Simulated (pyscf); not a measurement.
5 gas-phase steps of one pattern: four-centre exchange on the singlet surface, Cl–H + Se–Zn or Cl–H + S–Zn broken and Cl–Zn + H–S or Cl–Zn + H–Se formed. Structures and frequencies: ωB97X-D3(BJ)/def2-SVP in PySCF. Electronic energies in eV, between the relaxed ends of the descent from the saddle (adducts or complexes of the species named), with the reactant end as zero; ΔE‡ and ΔE at ωB97X-D3(BJ)/def2-TZVP. Rows were drawn at random from the steps of this pattern with a verified saddle, stable references and a bound adduct at one end at least.

```tsv
row	step	ΔE	ΔE‡
1	HCl (SMILES Cl) + HS–Zn–Cl (SMILES [SH][Zn][Cl]) -> Cl–Zn–Cl (SMILES [Cl][Zn][Cl]) + H₂S (SMILES S)	-0.67	0.19
2	HS–Zn–SH (SMILES [SH][Zn][SH]) + HCl (SMILES Cl) → H₂S (SMILES S) + HS–Zn–Cl (SMILES [SH][Zn][Cl])	-0.60	0.16
3	HO–Zn–SH (SMILES [OH][Zn][SH]) + HCl (SMILES Cl) -> HO–Zn–Cl (SMILES [OH][Zn][Cl]) + H₂S (SMILES S)	-0.55	0.22
4	HCl (SMILES Cl) + Cl–Zn–SeH (SMILES [Cl][Zn][SeH]) → Cl–Zn–Cl (SMILES [Cl][Zn][Cl]) + H₂Se (SMILES [SeH2])	-0.47	?
5	HO–Zn–SeH (SMILES [OH][Zn][SeH]) + HCl (SMILES Cl) -> HO–Zn–Cl (SMILES [OH][Zn][Cl]) + H₂Se (SMILES [SeH2])	-0.34	0.29
```

Task: From a straight line through the complete rows, estimate the missing barrier and say how far the line can be trusted.

Result: Over the 4 complete rows the means are -0.54 (ΔE) and 0.21 (ΔE‡); least squares gives b = 0.35 and a = 0.40 eV, with residuals of 0.02 eV (root mean square; largest 0.03, row 2). For row 4: 0.40 + 0.35 × (-0.47) = 0.24 eV. The computed barrier is 0.26 eV, 0.02 over the line. The scatter is small against the spread of the barriers (0.16 to 0.29 eV), but with only 4 rows, and a slope that rests largely on row 5, the line is a rough guide within this range of ΔE and no more. Each barrier is that of the saddle found. Elements up to Kr have no core potential and no relativistic terms here.
